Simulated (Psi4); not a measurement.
# HF-D3(BJ)/6-311+G(d,p) run of BNH4 (BH2(NH2))

Aim: the electrostatic solvation energy at fixed shape (ddCOSMO, carbon tetrachloride) of BNH4 (BH2(NH2)) at HF-D3(BJ)/6-311+G**, from 2 runs. 

The calculation is run with Psi4 1.11.

1 further run of the same task is left out (set aside as unsound or not needed).

## 1. The molecule

BNH4 has 6 atoms, charge 0, and is taken as a singlet. SMILES: `[H]B([H])N`. The coordinates come from a GFN2-xTB relaxation.

Bond lengths: B1–N4 1.378 Å, B1–H2 1.171 Å, B1–H3 1.171 Å, N4–H5 1.007 Å, N4–H6 1.007 Å. Angles: B1–N4–H5 123.8°, B1–N4–H6 123.7°, H2–B1–N4 118.8°, H3–B1–N4 119.0°, H5–N4–H6 112.5°, H2–B1–H3 122.1°.

## 2. The charge distribution at HF-D3(BJ)/6-311+G(d,p)

The input, bh4n.inp:

```
memory 1.6 GB

molecule m {
  0 1
  B
  H 1 1.171255
  H 1 1.17111 2 122.13222
  N 1 1.377613 3 119.02474 2 -179.90396
  H 4 1.006747 1 123.8269 3 0.09239
  H 4 1.006657 5 112.48566 1 -179.99731
  symmetry c1
}

set globals {
  reference rhf
  scf_type  pk
}

e_tot, wfn = energy("hf-d3bj2b/6-311+G**", return_wfn=True)
oeprop(wfn, "MBIS_CHARGES", "DIPOLE", "QUADRUPOLE", title="HF-D3BJ2B")
print_variables()
```

Started as:

```
psi4 bh4n.inp bh4n.out -n 1
```

bh4n.out:

```text
[...]
  Running in c1 symmetry.
[...]
  Nuclear repulsion =   32.535479398533262
[...]
  Multiplicity = 1
[...]
  Nalpha       = 8
  Nbeta        = 8
[...]
    Number of basis functions: 68
[...]
   @RHF iter   1:   -81.44956401287304   -7.28790e-01   6.47111e-03 DIIS/ADIIS
[...]
   @RHF iter   7:   -81.54000335000759   -1.08753e-07   9.59076e-07 DIIS
[...]
    Orbital Energies [Eh]
    ---------------------
    Doubly Occupied:
       1A    -15.556640     2A     -7.577766     3A     -1.163801
       4A     -0.722975     5A     -0.685030     6A     -0.558681
       7A     -0.466935     8A     -0.439865
[...]
  @RHF Final Energy:   -81.54000335000759
   => Energetics <=
    Nuclear Repulsion Energy =             32.5354793985332620
    One-Electron Energy =                -173.7643673773049784
    Two-Electron Energy =                  59.7104933203631560
    Total Energy =                        -81.5400033500075949
[...]
 Multipole Moments:
 ------------------------------------------------------------------------------------
     Multipole            Electronic (a.u.)      Nuclear  (a.u.)        Total (a.u.)
 ------------------------------------------------------------------------------------
 L = 1.  Multiply by 2.5417464519 to convert [e a0] to [Debye]
 Dipole X            :         -0.0015145            0.0020816            0.0005671
 Dipole Y            :         -0.1892520           -0.3905872           -0.5798392
 Dipole Z            :         -0.1077756           -0.2120275           -0.3198031
 Magnitude           :                                                    0.6621842
 L = 2.  Multiply by 1.3450342976 to convert [e a0^2] to [Debye ang]
 Quadrupole XX       :        -11.0969163            0.0001015          -11.0968148
 Quadrupole XY       :          0.0416793           -0.0417583           -0.0000790
[...]
```

It took 7.5 s on 1 thread of Intel Xeon Platinum 8375C at 2.90GHz (Ice Lake), shared host; peak memory 0.24 GiB.

Atomic charges (e):

| atom | MBIS |
| --- | --- |
| B1 | +0.819 |
| H2 | -0.250 |
| H3 | -0.249 |
| N4 | -1.169 |
| H5 | +0.425 |
| H6 | +0.425 |

## 3. The charge distribution at HF-D3(BJ)/6-311+G(d,p) (ddCOSMO carbon tetrachloride)

The input, job.py:

```python
import psi4

psi4.set_memory('1600 MB')
psi4.set_num_threads(1)
psi4.set_output_file('bh4n.out', False)

m = psi4.geometry("""
0 1
B      0.64619185     1.12467050     0.00689750
H      2.51354362     1.27424233     1.18568976
H     -0.14853247     2.82857986    -1.16049971
N     -0.65269251    -1.13141683    -0.00731324
H     -2.26634854    -1.41839063    -0.97332234
H     -0.09218084    -2.67766633     0.94856693
units bohr
symmetry c1
""")

options = {'basis': '6-311+G**', 'reference': 'rhf', 'scf_type': 'pk', 'ddx': True, 'ddx_model': 'cosmo', 'ddx_solvent': 'carbontetrachloride', 'ddx_radii_set': 'uff'}
psi4.set_options(options)

e_tot, wfn = psi4.energy('hf-d3bj2b', return_wfn=True)
psi4.oeprop(wfn, 'MBIS_CHARGES', 'DIPOLE', 'QUADRUPOLE')
print(f'total energy {e_tot:.8f} hartree = {e_tot * 27.211386:.5f} eV')
```

Started as:

```
python job.py
```

bh4n.out:

```text
[...]
  Running in c1 symmetry.
[...]
  Nuclear repulsion =   32.535476553019080
[...]
  Multiplicity = 1
[...]
  Nalpha       = 8
  Nbeta        = 8
[...]
    Number of basis functions: 68
[...]
   @RHF iter   1:   -81.45289062725099   -7.31843e-01   6.43064e-03 ADIIS/DIIS
[...]
   @RHF iter   8:   -81.54177465745192   -8.92589e-09   2.36963e-07 DIIS
[...]
    Orbital Energies [Eh]
    ---------------------
    Doubly Occupied:
       1A    -15.556211     2A     -7.580562     3A     -1.163259
       4A     -0.723753     5A     -0.684012     6A     -0.561509
       7A     -0.470213     8A     -0.439918
[...]
  @RHF Final Energy:   -81.54177465745192
   => Energetics <=
    Nuclear Repulsion Energy =             32.5354765530190804
    One-Electron Energy =                -173.7612688002529353
    Two-Electron Energy =                  59.7074898911142427
    DD Solvation Energy =                 -0.0018636119458802
    Total Energy =                        -81.5417746574519242
[...]
 Multipole Moments:
 ------------------------------------------------------------------------------------
     Multipole            Electronic (a.u.)      Nuclear  (a.u.)        Total (a.u.)
 ------------------------------------------------------------------------------------
 L = 1.  Multiply by 2.5417464519 to convert [e a0] to [Debye]
 Dipole X            :         -0.1432248           -0.2191256           -0.3623504
 Dipole Y            :         -0.2414075           -0.3866503           -0.6280578
 Dipole Z            :         -0.0020851           -0.0019290           -0.0040141
 Magnitude           :                                                    0.7251004
 L = 2.  Multiply by 1.3450342976 to convert [e a0^2] to [Debye ang]
 Quadrupole XX       :        -26.6416515           16.4468794          -10.1947722
 Quadrupole XY       :        -14.6206640           14.8619148            0.2412508
[...]
```

The script printed:

```text
total energy -81.54177466 hartree = -2218.86471 eV
```

It took 10 s on 1 thread of Intel Xeon Platinum 8375C at 2.90GHz (Ice Lake), shared host; peak memory 0.25 GiB.

Atomic charges (e):

| atom | MBIS |
| --- | --- |
| B1 | +0.816 |
| H2 | -0.253 |
| H3 | -0.253 |
| N4 | -1.176 |
| H5 | +0.433 |
| H6 | +0.433 |

## 4. What came out

Level: HF-D3(BJ)/6-311+G**.

| quantity | value |
| --- | --- |
| gas phase: total energy | -81.54000 Eh |
| gas phase: dipole moment | 1.68 D |
| gas phase: HOMO energy | -11.97 eV |
| gas phase: LUMO energy | 1.50 eV |
| gas phase: HOMO–LUMO gap | 13.47 eV |
| gas phase: dispersion energy | -56.73 kJ/mol |
| ddCOSMO, carbon tetrachloride: total energy | -81.54177 Eh |
| ddCOSMO, carbon tetrachloride: dipole moment | 1.84 D |
| ddCOSMO, carbon tetrachloride: HOMO energy | -11.97 eV |
| ddCOSMO, carbon tetrachloride: LUMO energy | 1.51 eV |
| ddCOSMO, carbon tetrachloride: HOMO–LUMO gap | 13.48 eV |
| ddCOSMO, carbon tetrachloride: dispersion energy | -56.73 kJ/mol |
| ddCOSMO, carbon tetrachloride: solvent term in the energy | -4.9 kJ/mol |
| energy change from gas to solvent at fixed shape | -0.048 eV |

What this shows: The solvent model (ddCOSMO, carbon tetrachloride) lowers the energy by 0.05 eV (−1.1 kcal/mol) at the same shape. It holds the electrostatic part alone, without cavity or dispersion terms.
